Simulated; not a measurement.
in.yaml

```yaml
crystal:
  periodic: [false, false, false]
  atoms:
    - {symbol: N, position_ang: [0.000000, -0.109776, 1.277807]}
    - {symbol: Na, position_ang: [0.000000, 0.035821, -0.861777]}
    - {symbol: H, position_ang: [0.000000, 0.708461, 1.899118]}
basis:
  gaussian: {orbitals: def2-mTZVP}
magnetization: {spin_polarized: false, initial_magnetization: 1}
hamiltonian: {xc: {name: PBE}}
correlation: {method: ccsd_t, frozen_orbitals: {"N": 0}}
accuracy: high
```

```sh
$ dft run in.yaml --threads 1 --pin off --events-out ev --progress --plain --max-ram 2393MiB
```

One thing in this input was set wrong on purpose, beside settings that are merely unusual. What is the gravest fault, and what does the program do?

Wrong frozen-orbital counts. How the run ends: refused.
```
Error: "frozen_orbitals" has no count for Na
```

Time and hardware: the CCSD(T)/def2-mTZVP run behind this (3 atoms in its input) lasted 0.06 s of wall time on one thread of Arm Neoverse V1. The host was shared, and the program was a development build.
